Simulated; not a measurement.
The same path of CH₆OSi (9 atoms, charge 0, multiplicity 1) was run twice with different band settings. Lost on the way: Si1–H2, Si1–H3. Made: H2–H3.

Theory: RKS B3LYP-D4/def2-SVP.

Relaxed end points:

```xyz
9
Properties=species:S:1:pos:R:3
Si 0.237 -0.083 0.203
H 0.424 0.083 1.678
H 1.526 0.146 -0.499
H -0.780 0.919 -0.248
O -0.248 -1.631 -0.175
C -1.447 -2.216 0.274
H -1.461 -2.336 1.375
H -2.335 -1.622 -0.016
H -1.543 -3.216 -0.179
```

```xyz
9
Properties=species:S:1:pos:R:3
Si -0.872 0.257 0.662
H 1.909 -0.026 0.960
H 1.976 0.142 0.218
H -0.412 1.120 -0.523
O -1.192 -1.101 -0.266
C -1.662 -2.330 0.245
H -1.827 -2.297 1.340
H -2.614 -2.594 -0.245
H -0.932 -3.127 0.025
```

Common settings: movable images 5; climbing image yes; spring 5.0 eV/Å²; start path through a guess of the saddle point; force threshold 0.05 eV/Å; iteration limit 60; end points relaxed.

| run | optimiser |
| --- | --- |
| 1 | quadratic models (default) |
| 2 | fire |

(1) What does each run give, and how far can it be trusted?

Answers

(1) Run 1: converged after 32 iterations, highest image 2.848 eV above the first end. The profile has 2 maxima (images 1, 4) with wells between them (image 2): this band takes more than one step, which may be the mechanism or a detour left from its start path. Neighbouring images differ by up to 2.8 eV, so the band resolves the path poorly. A vibrational analysis at the climbing image gives one clearly imaginary mode, 1273i cm⁻¹: a first-order saddle point.
Run 2: converged after 48 iterations, highest image 2.862 eV above the first end. Neighbouring images differ by up to 2.1 eV, so the band resolves the path poorly. The order of the point at the top wasn't checked.
The orbitals stay closed-shell, which can raise the energy where a bond breaks towards radicals; this wasn't checked here.

Wall times: B3LYP-D4/def2-SVP relaxation (2 runs, 9 atoms), 13 to 15 s each; B3LYP-D4/def2-SVP vibrational analysis, 84 s; B3LYP-D4/def2-SVP path search (2 runs, 9 atoms), 5.1 to 8.1 min each. They ran on one thread of Arm Neoverse V1. Launch command: `dft run input.yaml --threads 1 --pin off --max-ram 2048MiB --backend cpu --events-out ev --progress --plain --runs-dir out`. This isn't a like-for-like benchmark. The hosts were shared, and the program was a development build.
